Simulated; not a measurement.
Stretching the Si1–O2 bond in SiO (multiplicity 1 held). Energies count from the point at 1.513 Å.


Signs of static correlation in cc-pV(D+d)Z, with CASSCF(10,8), from runs.

| R (Å) | T1 of restricted CCSD | ⟨S²⟩ of UHF | largest double amplitude of restricted CCSD | weight of the CASSCF reference in MRCISD | CASSCF natural occupations |
|---|---|---|---|---|---|
| 1.211 | 0.017 | 0.000 | 0.081 | 0.944 | 2.00 2.00 1.99 1.97 1.97 0.03 0.03 0.02 |
| 1.362 | 0.023 | 0.000 | 0.078 | 0.943 | 2.00 2.00 1.98 1.96 1.96 0.04 0.04 0.02 |
| 1.513 | 0.030 | 0.000 | 0.071 | 0.942 | 2.00 2.00 1.97 1.95 1.95 0.05 0.05 0.03 |
| 1.664 | 0.041 | 0.045 | 0.086 | 0.941 | 2.00 2.00 1.97 1.94 1.94 0.06 0.06 0.04 |
| 1.816 | 0.056 | ? | 0.103 | 0.939 | 2.00 1.99 1.95 1.92 1.92 0.08 0.08 0.05 |
| 2.043 | 0.093 | 0.962 | 0.128 | 0.937 | 2.00 1.99 1.93 1.88 1.88 0.13 0.13 0.08 |
| 2.270 | 0.198 | 1.292 | 0.161 | 0.935 | 2.00 1.98 1.89 1.82 1.82 0.19 0.19 0.12 |
| 2.648 | 0.104 | 1.987 | 0.156 | 0.932 | 2.00 1.97 1.77 1.65 1.65 0.36 0.36 0.24 |
| 3.026 | ? | 2.011 | 0.152 | 0.930 | 2.00 1.97 1.61 1.47 1.47 0.54 0.54 0.41 |
| 3.480 | 0.032 | 2.016 | 0.219 | 0.932 | 2.00 2.00 1.96 1.05 1.05 0.95 0.95 0.04 |
| 4.086 | 0.015 | 2.016 | 0.296 | 0.933 | 2.00 2.00 1.96 1.02 1.02 0.98 0.98 0.04 |
| 4.842 | 0.009 | 2.016 | 0.329 | 0.933 | 2.00 2.00 1.96 1.00 1.00 1.00 1.00 0.04 |
| 6.053 | 0.008 | 2.016 | 0.338 | 0.933 | 2.00 2.00 1.96 1.00 1.00 1.00 1.00 0.04 |

Question: What belongs in the gaps?

Answer: 
- 1.816, ⟨S²⟩ of UHF: 0.799
- 3.026, T1 of restricted CCSD: 0.052

Doubts at one or more of the structures used: T1 above 0.05 (R-CCSD(T)/cc-pV(D+d)Z, U-CCSD(T)/cc-pV(D+d)Z); a restricted determinant that unrestricted orbitals would lower (R-CCSD(T)/cc-pV(D+d)Z); a spin-contaminated determinant (U-CCSD(T)/cc-pV(D+d)Z); the program's own flag: large difference (U-CCSD(T)/cc-pV(D+d)Z).
